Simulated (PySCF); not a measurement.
Level of theory: ωB97X-D3(BJ)/def2-TZVP // B3LYP-D3(BJ)/def2-SVP in PySCF. Gas-phase values, no solvent. Delta-SCF ions had no search for a lower state. Excitations are Tamm–Dancoff values on a coarser integration grid. The basis has no diffuse functions, so Rydberg states are missing or too high.

Reference species (SMILES): `COC` (neutral, multiplicity 1).

* **T1 excitation (TDA)**: 7.53 eV
* **HOMO–LUMO gap**: 13.18 eV
* **HOMO**: -9.98 eV
* **vertical ionisation energy (Delta-SCF)**: 10.08 eV

Changed species: `c1ccncc1` (free base pyridine; the reference has free base O(CH3)2).

Problem. What does the change do to the T1 excitation (TDA), HOMO–LUMO gap, HOMO and vertical ionisation energy (Delta-SCF)?

Solution. the T1 excitation (TDA) drops by 3.17 eV, to 4.36 eV; the HOMO–LUMO gap falls by 2.11 eV, to 11.07 eV; the HOMO rises by 0.15 eV, to -9.83 eV; the vertical ionisation energy (Delta-SCF) falls by 0.39 eV, to 9.69 eV.
